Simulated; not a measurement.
A nudged elastic band was laid between two geometries of BClH3N + H2 (8 atoms, charge 0, multiplicity 1).

Computed with RKS B3LYP-D4/def2-SVP.

- movable images: 7
- climbing image: yes
- spring: 5.0 eV/Å²
- optimiser: quadratic models (default)
- start path: through a guess of the saddle point
- force threshold: 0.05 eV/Å
- iteration limit: 60
- end points: relaxed

First end point:

```xyz
8
Properties=species:S:1:pos:R:3
B 0.095 -0.477 -0.293
Cl 0.039 -0.558 1.488
N 1.319 -0.484 -0.945
H 2.211 -0.531 -0.463
H 1.389 -0.435 -1.955
H -0.938 -0.416 -0.906
H -0.028 3.165 1.822
H -0.046 2.405 1.849
```

Last end point:

```xyz
8
Properties=species:S:1:pos:R:3
B 0.057 0.478 -0.491
Cl 0.120 0.368 2.958
N 1.257 -0.066 -0.923
H 1.318 -0.964 -1.388
H 2.156 0.382 -0.787
H -0.978 -0.111 -0.674
H 0.071 1.559 0.058
H 0.039 1.025 1.844
```

Q: Which bonds break or form, and what moves?

A: Bonds broken: B1–Cl2, H7–H8. Bonds formed: B1–H7, Cl2–H8. BClH3N + H2 becomes BH4N + ClH.

Q: What energy profile does the band end with?

A: The forces met the threshold. The highest image is number 5 of 0 to 8, 176.0 kJ/mol above the first end and 108.7 kJ/mol above the last; the last end lies 67.2 kJ/mol above the first. The profile has 2 maxima (images 2, 5) with wells between them (image 4): this band takes more than one step, which may be the mechanism or a detour left from its start path. Neighbouring images differ by up to 1.6 eV, so the band resolves the path poorly. A vibrational analysis at the climbing image gives one clearly imaginary mode, 800i cm⁻¹: a first-order saddle point. The orbitals stay closed-shell, which can raise the energy where a bond breaks towards radicals; this wasn't checked here.

| image | path coordinate (Å) | energy (kJ/mol) | B1–Cl2 (Å) | H7–H8 (Å) | B1–H7 (Å) |
| --- | --- | --- | --- | --- | --- |
| 0 | 0.00 | 0.0 | 1.78 | 0.76 | 4.21 |
| 1 | 1.40 | 1.7 | 1.78 | 0.76 | 3.37 |
| 2 | 2.80 | 61.6 | 1.78 | 0.76 | 3.33 |
| 3 | 4.20 | 58.2 | 1.78 | 0.76 | 3.35 |
| 4 | 5.59 | 20.9 | 1.80 | 0.76 | 2.41 |
| 5 | 6.99 | 176.0 | 2.22 | 0.95 | 1.36 |
| 6 | 7.52 | 110.1 | 2.62 | 1.35 | 1.24 |
| 7 | 8.04 | 72.2 | 3.09 | 1.71 | 1.22 |
| 8 | 8.57 | 67.2 | 3.45 | 1.86 | 1.21 |

Q: What is the geometry of the highest image?

A: 
```xyz
8
Properties=species:S:1:pos:R:3
B 0.072 0.268 -0.004
Cl 0.333 0.124 2.195
N 1.235 0.026 -0.762
H 1.329 -0.866 -1.233
H 2.130 0.443 -0.535
H -0.993 -0.230 -0.217
H -0.130 1.607 0.137
H 0.064 1.297 1.015
```

Run time: 10 min on 1 thread of Arm Neoverse V1, with other jobs on the host, peak memory 0.13 GiB.
